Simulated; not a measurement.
Input:

Input:
```yaml
crystal:
  periodic: [false, false, false]
  atoms:
    - {symbol: C, position_ang: [0.04909858, 1.10763595, 0.28954788]}
    - {symbol: C, position_ang: [0.03506176, -1.10688107, 0.29443337]}
    - {symbol: C, position_ang: [0.83295606, -0.00625608, -0.44256257]}
    - {symbol: C, position_ang: [-0.69559174, 0.00362713, -0.35442763]}
    - {symbol: H, position_ang: [0.01183467, 1.17045808, 1.39196549]}
    - {symbol: H, position_ang: [0.06324781, 2.09009786, -0.18549049]}
    - {symbol: H, position_ang: [-0.00296470, -1.16436125, 1.39711638]}
    - {symbol: H, position_ang: [0.03674236, -2.09152973, -0.17626532]}
    - {symbol: H, position_ang: [-1.43800807, 0.00657945, -1.14927239]}
basis:
  gaussian:
    orbitals: def2-SVP
hamiltonian:
  xc: {name: PBE0}
total_charge: -1
```

**Question.** Which total energy does the run end on?

**Answer.** -154.99063 Eh (PBE0/def2-SVP). The basis has 81 functions.

It need not be the lowest isomer of its formula. Whether it binds its extra electron was not tested at this geometry.
